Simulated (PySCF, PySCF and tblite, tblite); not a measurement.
**C5H11N: a path driven as pyramidal inversion, and NMR exchange**

How fast is pyramidal inversion in C5H11N (`CN1CC1(C)C`), and when do the exchanging lines merge?

Computed with tblite 0.8.0 (tight binding) and PySCF 2.14.0 (DFT, with response routines of our own); each step states its level. Atoms count from 0 throughout.

## (1) The starting structure

17 atoms, charge 0, multiplicity 1; geometry from: force field or distance geometry start.

Bonds of the start (Å): C0–H6 1.10, C0–H7 1.10, C0–H8 1.09, C0–N1 1.46, C2–C3 1.52, C2–H10 1.09, C2–H9 1.08, C3–C4 1.52, C3–C5 1.50, C4–H11 1.10, C4–H12 1.10, C4–H13 1.09, C5–H14 1.10, C5–H15 1.09, C5–H16 1.10, N1–C2 1.44, N1–C3 1.47.

## (2) GFN2-xTB relaxation, start minimum

The job: settings as JSON, then the geometry in Å.

```
{"job": {"xc": "GFN2-xTB", "basis": "xTB", "kind": "relax"}, "charge": 0, "multiplicity": 1}
C      1.864300     0.734400     0.259800
N      0.996000    -0.432200     0.369000
C      0.556400    -0.977800    -0.894300
C     -0.418800    -0.250000     0.023200
C     -1.389900    -1.096700     0.834400
C     -0.975000     1.076600    -0.398800
H      1.811400     1.250300    -0.711700
H      1.619600     1.467000     1.049000
H      2.902000     0.429800     0.412100
H      0.496000    -2.056500    -0.956700
H      0.858800    -0.489500    -1.814900
H     -2.281500    -1.321100     0.229300
H     -1.711300    -0.556100     1.736800
H     -0.947100    -2.049700     1.139800
H     -1.046100     1.760900     0.465000
H     -1.977900     0.955300    -0.802000
H     -0.364000     1.567400    -1.164200
```

Command:

```
$ OMP_NUM_THREADS=1 python ens_run.py task.json out
```

This one command runs the whole study; its stages follow in the order run.

Output:

```text
step      E/eV     max force
  0    -522.79566    1.596
  1    -522.84424    0.423
  2    -522.85295    0.193
  3    -522.85879    0.187
  4    -522.86185    0.131
  5    -522.86522    0.149
  6    -522.86838    0.132
  7    -522.87116    0.106
  8    -522.87292    0.104
  9    -522.87402    0.082
 10    -522.87496    0.082
 11    -522.87611    0.097
 12    -522.87750    0.104
 13    -522.87887    0.098
 14    -522.88000    0.100
 15    -522.88088    0.085
 16    -522.88156    0.068
 17    -522.88205    0.055
 18    -522.88247    0.050
 19    -522.88293    0.058
 20    -522.88348    0.057
 21    -522.88406    0.058
 22    -522.88456    0.048
 23    -522.88497    0.056
 24    -522.88534    0.064
 25    -522.88566    0.058
 26    -522.88591    0.039
 27    -522.88610    0.030
 28    -522.88624    0.030
 29    -522.88638    0.029
 30    -522.88650    0.025
 31    -522.88659    0.020
 32    -522.88666    0.023
 33    -522.88671    0.024
 34    -522.88677    0.018
 35    -522.88682    0.019
 36    -522.88688    0.025
 37    -522.88696    0.034
 38    -522.88705    0.033
 39    -522.88713    0.020
 40    -522.88718    0.017
 41    -522.88724    0.020
 42    -522.88730    0.030
 43    -522.88739    0.028
 44    -522.88747    0.022
 45    -522.88755    0.022
 46    -522.88763    0.028
 47    -522.88773    0.036
 48    -522.88784    0.034
 49    -522.88795    0.028
 50    -522.88807    0.027
 51    -522.88819    0.032
 52    -522.88829    0.027
 53    -522.88835    0.013
 54    -522.88838    0.013
 55    -522.88839    0.011
 56    -522.88841    0.010
 57    -522.88842    0.006
 58    -522.88842    0.004
 59    -522.88842    0.004
 60    -522.88842    0.003
 61    -522.88843    0.004
 62    -522.88843    0.003
 63    -522.88843    0.003
```

Gain 0.093 eV; displacement 0.10 Å root mean square.

## (3) Relaxed scan, inversion

The job: settings as JSON, then the geometry in Å.

```
{"job": {"xc": "GFN2-xTB", "basis": "xTB", "coordinate": [["t", [3, 0, 2, 1], 0.3333333333333333], ["t", [0, 2, 3, 1], 0.3333333333333333], ["t", [2, 3, 0, 1], 0.3333333333333333]], "kind": "drive"}, "charge": 0, "multiplicity": 1}
C      1.878714     0.717412     0.301532
N      0.971568    -0.399104     0.320644
C      0.509240    -0.967422    -0.923247
C     -0.426590    -0.253684    -0.018802
C     -1.360038    -1.066769     0.853925
C     -1.008683     1.077166    -0.445938
H      1.808188     1.342365    -0.599061
H      1.689834     1.339482     1.176607
H      2.894872     0.325819     0.366741
H      0.505745    -2.048259    -0.968720
H      0.795182    -0.481494    -1.852014
H     -2.240416    -1.368564     0.289204
H     -1.681649    -0.478024     1.710638
H     -0.847677    -1.953000     1.216065
H     -1.144654     1.723659     0.420153
H     -1.980175     0.915184    -0.909143
H     -0.370459     1.587262    -1.162789
```

Output:

```text
point  coordinate     E/eV
  0    -38.600     -522.75432
  1    -26.000     -522.50175
  2    -13.000     -522.34283
  3     -0.100     -522.28683
  4     12.800     -522.32075
  5     26.000     -522.50286
  6     38.500     -522.75588
  7     47.600     -522.88518
```

The highest point is number 3, 10.8 kcal/mol above the first.

## (4) Nudged elastic band, leg 1

The job, as its differences from that of step 3:

```diff
@@ -1,2 +1,2 @@
-{"job": {"xc": "GFN2-xTB", "basis": "xTB", "coordinate": [["t", [3, 0, 2, 1], 0.3333333333333333], ["t", [0, 2, 3, 1], 0.3333333333333333], ["t", [2, 3, 0, 1], 0.3333333333333333]], "kind": "drive"}, "charge": 0, "multiplicity": 1}
+{"job": {"xc": "GFN2-xTB", "basis": "xTB", "kind": "neb"}, "charge": 0, "multiplicity": 1}
 C      1.878714     0.717412     0.301532
```

Output:

```text
image   E - E0 / eV
  0       0.0000
  1       0.1743
  2       0.6015
  3       0.3291
  4       0.1087
  5       0.0211
  6       0.0000
```

The highest point is number 2, 13.9 kcal/mol above the first.

## (5) Saddle search, leg 1

The job: settings as JSON, then the geometry in Å.

```
{"job": {"xc": "GFN2-xTB", "basis": "xTB", "kind": "saddle"}, "charge": 0, "multiplicity": 1}
C      2.050299     0.565885     0.542725
N      0.909393     0.025809    -0.090182
C      0.438476    -0.838078    -1.093519
C     -0.481276    -0.126917    -0.134041
C     -1.158156    -0.933191     0.962216
C     -1.327867     1.027909    -0.645634
H      2.479098     1.411259    -0.021471
H      1.771273     0.925649     1.534559
H      2.832100    -0.193602     0.662280
H      0.592268    -1.912515    -0.983141
H      0.489530    -0.502911    -2.129796
H     -2.082560    -1.374661     0.595538
H     -1.394172    -0.290486     1.808511
H     -0.498369    -1.726718     1.302915
H     -1.570984     1.707075     0.169477
H     -2.256420     0.651214    -1.069801
H     -0.792633     1.584278    -1.410635
```

Output:

```text
step      E/eV     max force
  0    -522.28690   0.0566
  1    -522.28734   0.1191
  2    -522.28721   0.0307
  3    -522.28772   0.0556
  4    -522.28798   0.0936
  5    -522.28844   0.0114
  6    -522.28861   0.0879
  7    -522.28866   0.0190
  8    -522.28883   0.0253
  9    -522.28895   0.0311
 10    -522.28905   0.0159
 11    -522.28910   0.0119
 12    -522.28911   0.0037
lowest wavenumbers (cm-1): -337.4 72.8 142.8 170.4 228.2 265.6
```

Point group Cs; 1 imaginary mode, 337i cm⁻¹, carried by N1, C0. Steps downhill from it reached both ends.

## (6) Shieldings, start: PBE0/pcSseg-1 in methanol

The job: settings as JSON, then the geometry in Å.

```
{"job": {"kind": "nmr", "xc": "PBE0", "basis": "pcSseg-1", "solvent": "methanol", "pop": false}, "charge": 0, "multiplicity": 1}
C      1.878714     0.717412     0.301532
N      0.971568    -0.399104     0.320644
C      0.509240    -0.967422    -0.923247
C     -0.426590    -0.253684    -0.018802
C     -1.360038    -1.066769     0.853925
C     -1.008683     1.077166    -0.445938
H      1.808188     1.342365    -0.599061
H      1.689834     1.339482     1.176607
H      2.894872     0.325819     0.366741
H      0.505745    -2.048259    -0.968720
H      0.795182    -0.481494    -1.852014
H     -2.240416    -1.368564     0.289204
H     -1.681649    -0.478024     1.710638
H     -0.847677    -1.953000     1.216065
H     -1.144654     1.723659     0.420153
H     -1.980175     0.915184    -0.909143
H     -0.370459     1.587262    -1.162789
```

Output:

```text
coarse grid: 13312 points
cycle   1  E = -251.4570699484  dE =  6.785e-01  |g| = 3.783e-01  |ddm| = 3.480e+00
cycle   2  E = -251.4610916094  dE = -4.022e-03  |g| = 3.698e-01  |ddm| = 6.807e-01
cycle   3  E = -251.4955308390  dE = -3.444e-02  |g| = 3.832e-02  |ddm| = 3.305e-01
cycle   4  E = -251.4957235436  dE = -1.927e-04  |g| = 2.205e-02  |ddm| = 4.121e-02
cycle   5  E = -251.4958195750  dE = -9.603e-05  |g| = 4.590e-03  |ddm| = 1.912e-02
cycle   6  E = -251.4958236966  dE = -4.122e-06  |g| = 1.072e-03  |ddm| = 4.582e-03
final grid: 126128 points
cycle   7  E = -251.5312384961  dE = -4.836e-05  |g| = 8.979e-03  |ddm| = 3.558e-02
cycle   8  E = -251.5312346417  dE =  3.854e-06  |g| = 9.836e-03  |ddm| = 1.772e-02
cycle   9  E = -251.5312595824  dE = -2.494e-05  |g| = 7.004e-04  |ddm| = 9.396e-03
cycle  10  E = -251.5312596847  dE = -1.023e-07  |g| = 1.890e-04  |ddm| = 6.809e-04
cycle  11  E = -251.5312596926  dE = -7.885e-09  |g| = 3.166e-05  |ddm| = 1.668e-04
cycle  12  E = -251.5312596927  dE = -1.479e-10  |g| = 1.651e-05  |ddm| = 3.984e-05
converged SCF energy = -251.5312596927

GIAO shielding tensors (ppm)
atom      isotropic    diamagn.    paramagn.     s11        s22        s33       span
  0 C      146.901     246.169     -99.269    116.595    136.727    187.380     70.785
  1 N      224.780     325.115    -100.335    133.147    261.034    280.160    147.014
  2 C      147.257     254.304    -107.047    112.510    143.196    186.065     73.554
  3 C      151.098     252.253    -101.155    108.089    150.993    194.212     86.123
  4 C      157.455     245.504     -88.049    128.285    153.428    190.652     62.367
  5 C      170.791     247.106     -76.315    155.359    166.482    190.532     35.173
  6 H       29.933      30.634      -0.701     25.038     28.069     36.691     11.654
  7 H       28.869      30.511      -1.642     24.326     26.236     36.046     11.720
  8 H       28.684      28.885      -0.201     23.991     25.982     36.080     12.089
  9 H       30.288      32.510      -2.222     24.498     27.607     38.760     14.262
 10 H       30.758      32.825      -2.067     25.570     29.318     37.386     11.816
 11 H       30.238      29.428       0.810     26.141     27.444     37.129     10.987
 12 H       30.155      30.099       0.056     26.479     27.781     36.204      9.725
 13 H       31.239      30.623       0.616     26.506     28.912     38.298     11.792
 14 H       30.418      30.750      -0.333     26.539     27.727     36.987     10.448
 15 H       30.285      29.850       0.435     26.159     27.847     36.848     10.690
 16 H       30.690      31.241      -0.551     25.003     29.445     37.622     12.619
```

It took 16 s on 1 thread of Intel Xeon Platinum 8488C, shared host; peak memory 0.79 GiB.

This run: HOMO -6.44 eV, LUMO 1.65 eV; dipole 1.83 D.

## (7) Shieldings, saddle of leg 1: PBE0/pcSseg-1 in methanol

The job: settings as JSON, then the geometry in Å.

```
{"job": {"kind": "nmr", "xc": "PBE0", "basis": "pcSseg-1", "solvent": "methanol", "pop": false}, "charge": 0, "multiplicity": 1}
C      2.051304     0.578065     0.528624
N      0.909723     0.013587    -0.079592
C      0.437104    -0.822084    -1.106035
C     -0.480924    -0.136898    -0.126038
C     -1.159580    -0.970390     0.949061
C     -1.324365     1.033204    -0.606242
H      2.613364     1.221210    -0.165869
H      1.725369     1.189306     1.370420
H      2.738052    -0.193071     0.909429
H      0.597987    -1.897367    -1.021043
H      0.479942    -0.462717    -2.134792
H     -2.082740    -1.401102     0.566691
H     -1.399158    -0.349466     1.810439
H     -0.503850    -1.774070     1.273515
H     -1.566595     1.689113     0.228033
H     -2.253543     0.674539    -1.044346
H     -0.782091     1.608140    -1.352255
```

Output:

```text
coarse grid: 13312 points
cycle   1  E = -251.4280542602  dE =  7.538e-01  |g| = 3.875e-01  |ddm| = 3.508e+00
cycle   2  E = -251.4261569211  dE =  1.897e-03  |g| = 4.159e-01  |ddm| = 7.651e-01
cycle   3  E = -251.4685111013  dE = -4.235e-02  |g| = 4.430e-02  |ddm| = 4.089e-01
cycle   4  E = -251.4687679891  dE = -2.569e-04  |g| = 2.596e-02  |ddm| = 5.013e-02
cycle   5  E = -251.4689050917  dE = -1.371e-04  |g| = 2.186e-03  |ddm| = 2.188e-02
cycle   6  E = -251.4689058807  dE = -7.890e-07  |g| = 1.166e-03  |ddm| = 2.595e-03
final grid: 126128 points
cycle   7  E = -251.5045491356  dE = -4.030e-05  |g| = 8.586e-03  |ddm| = 3.051e-02
cycle   8  E = -251.5045455905  dE =  3.545e-06  |g| = 9.448e-03  |ddm| = 1.831e-02
cycle   9  E = -251.5045685653  dE = -2.297e-05  |g| = 8.022e-04  |ddm| = 9.627e-03
cycle  10  E = -251.5045686966  dE = -1.313e-07  |g| = 1.684e-04  |ddm| = 7.085e-04
cycle  11  E = -251.5045687017  dE = -5.152e-09  |g| = 5.416e-05  |ddm| = 1.590e-04
cycle  12  E = -251.5045687023  dE = -6.102e-10  |g| = 1.595e-05  |ddm| = 6.112e-05
converged SCF energy = -251.5045687023

GIAO shielding tensors (ppm)
atom      isotropic    diamagn.    paramagn.     s11        s22        s33       span
  0 C      155.935     243.983     -88.048    129.289    149.892    188.625     59.336
  1 N      233.699     333.427     -99.728    113.076    221.481    366.539    253.462
  2 C      153.684     253.277     -99.593    123.101    138.213    199.739     76.638
  3 C      150.304     249.128     -98.823    106.044    144.862    200.008     93.964
  4 C      162.313     246.622     -84.309    136.834    158.469    191.636     54.802
  5 C      162.300     246.622     -84.322    136.919    158.378    191.602     54.684
  6 H       28.283      28.644      -0.361     22.512     26.133     36.203     13.691
  7 H       28.080      30.143      -2.063     23.381     26.329     34.530     11.149
  8 H       28.287      28.638      -0.351     22.538     26.137     36.185     13.647
  9 H       30.109      32.323      -2.214     24.277     27.957     38.092     13.816
 10 H       30.108      32.322      -2.214     24.281     27.948     38.096     13.816
 11 H       30.183      29.656       0.527     26.293     27.551     36.706     10.413
 12 H       30.215      30.433      -0.219     26.816     28.109     35.719      8.903
 13 H       31.241      30.927       0.314     26.695     28.988     38.038     11.344
 14 H       30.218      30.433      -0.215     26.820     28.111     35.723      8.904
 15 H       30.186      29.656       0.530     26.294     27.552     36.711     10.417
 16 H       31.234      30.923       0.311     26.688     28.985     38.031     11.342
```

It took 16 s on 1 thread of Intel Xeon Platinum 8488C, shared host; peak memory 0.85 GiB.

This run: HOMO -5.45 eV, LUMO 1.47 eV; dipole 0.42 D.

## (8) Kinetics and line shapes

The job: settings as JSON, then the geometry in Å.

```
{"job": {"smiles": "CN1CC1(C)C", "charge": 0, "mult": 1, "motion": "inversion", "what": "nitrogen in a small ring", "atoms": [1], "drives": [{"terms": [["t", [3, 0, 2, 1], 0.3333333333333333], ["t", [0, 2, 3, 1], 0.3333333333333333], ["t", [2, 3, 0, 1], 0.3333333333333333]], "neg": true, "n": 8}], "study": "path", "level": {"kind": "nmr", "xc": "PBE0", "basis": "pcSseg-1", "solvent": "methanol"}, "fields": [80, 360, 600], "first": 3, "seed": 491, "kind": "path"}, "charge": 0, "multiplicity": 1}
C      1.878714     0.717412     0.301532
N      0.971568    -0.399104     0.320644
C      0.509240    -0.967422    -0.923247
C     -0.426590    -0.253684    -0.018802
C     -1.360038    -1.066769     0.853925
C     -1.008683     1.077166    -0.445938
H      1.808188     1.342365    -0.599061
H      1.689834     1.339482     1.176607
H      2.894872     0.325819     0.366741
H      0.505745    -2.048259    -0.968720
H      0.795182    -0.481494    -1.852014
H     -2.240416    -1.368564     0.289204
H     -1.681649    -0.478024     1.710638
H     -0.847677    -1.953000     1.216065
H     -1.144654     1.723659     0.420153
H     -1.980175     0.915184    -0.909143
H     -0.370459     1.587262    -1.162789
```

Output:

```text
stationary points (kcal/mol above the start)
  n  kind          group   xTB      DFT    lowest mode
  0  minimum      C1       0.00     0.00     132.6
  1  saddle       Cs      13.82    17.04    -337.4
  2  minimum      C1       0.00     0.00     132.1

GFN2-xTB energies: T/K, barrier G, reaction G (kcal/mol), k forward, k back (1/s)
 150.00    12.54     0.00    1.7e-06   1.71e-06
 200.00    12.52     0.00     0.0868     0.0873
 250.00    12.52     0.00       59.1       59.5
 298.15    12.53     0.00   4.04e+03   4.06e+03
 350.00    12.56     0.00   1.04e+05   1.05e+05
 400.00    12.61     0.00   1.08e+06   1.09e+06
 500.00    12.73     0.01   2.84e+07   2.86e+07

PBE0/pcSseg-1 + D3(BJ), IEF-PCM methanol energies: T/K, barrier G, reaction G (kcal/mol), k forward, k back (1/s)
 150.00    15.75     0.00   3.48e-11    3.5e-11
 200.00    15.74     0.00   2.64e-05   2.65e-05
 250.00    15.74     0.00     0.0908     0.0912
 298.15    15.75     0.00       17.6       17.7
 350.00    15.78     0.00   1.02e+03   1.02e+03
 400.00    15.83     0.00   1.88e+04   1.89e+04
 500.00    15.95     0.01   1.11e+06   1.12e+06
```

Barriers by level (kcal/mol; entropies in cal/(mol K)). Zero-point and thermal terms come from xTB in every row. ΔG‡ leaves symmetry out; the rate counts one path; effective ΔG‡, where given, is the barrier that would give that rate by Eyring's equation alone:

```tsv
level	ΔE‡	with zero-point	ΔH‡	ΔS‡	ΔG‡ (298 K)	ΔE of reaction	k at 298 K (1/s)	effective ΔG‡
GFN2-xTB	13.82	12.63	12.57	0.1	12.53	0.00	4e+03	12.53
PBE0/pcSseg-1 + D3(BJ), IEF-PCM methanol	17.04	15.85	15.79	0.1	15.75	0.00	18	15.75
```

Sites that the driver pairs across this motion, and where their lines would merge (no couplings; faster rotations or exchange between molecules can average them sooner):

```tsv
nucleus	sites: shielding (ppm)	proton frequency (MHz)	spread (Hz)	coalescence (K)	lines at 298 K
¹³C	C4: 157.5; C5: 170.8	80	268	342	2
¹³C	C4: 157.5; C5: 170.8	360	1208	365	2
¹³C	C4: 157.5; C5: 170.8	600	2012	374	2
¹H	H9: 30.29; H10: 30.76	80	38	316	2
¹H	H9: 30.29; H10: 30.76	360	169	336	2
¹H	H9: 30.29; H10: 30.76	600	282	343	2
¹H	H11, H12, H13: 30.54; H14, H15, H16: 30.46	80	6	295	1
¹H	H11, H12, H13: 30.54; H14, H15, H16: 30.46	360	29	313	2
¹H	H11, H12, H13: 30.54; H14, H15, H16: 30.46	600	48	319	2
```

## (9) Summary of results

| quantity | value |
| --- | --- |
| barrier (PBE0/pcSseg-1 + D3(BJ), IEF-PCM methanol) | ΔE‡ 17.0, ΔG‡(298 K) 15.8 kcal/mol |
| barrier (GFN2-xTB) | ΔE‡ 13.8 kcal/mol |
| rate at 298 K | 18 s⁻¹ |
| end of the path | the start, renumbered or mirrored |
| coalescence of ¹³C C4 | 374 K at 600 MHz |

In words: The barrier is 17.0 kcal/mol at the DFT level (xTB: 13.8); with thermal terms and the count of paths the DFT value gives a rate of 18 s⁻¹ at 298 K. An error of 1.4 kcal/mol changes that rate tenfold. The ¹³C lines of C4 and its partners, 2012 Hz apart at 600 MHz, merge at 374 K, so by this path alone the exchange at 298 K is slow for them; other paths were not followed.
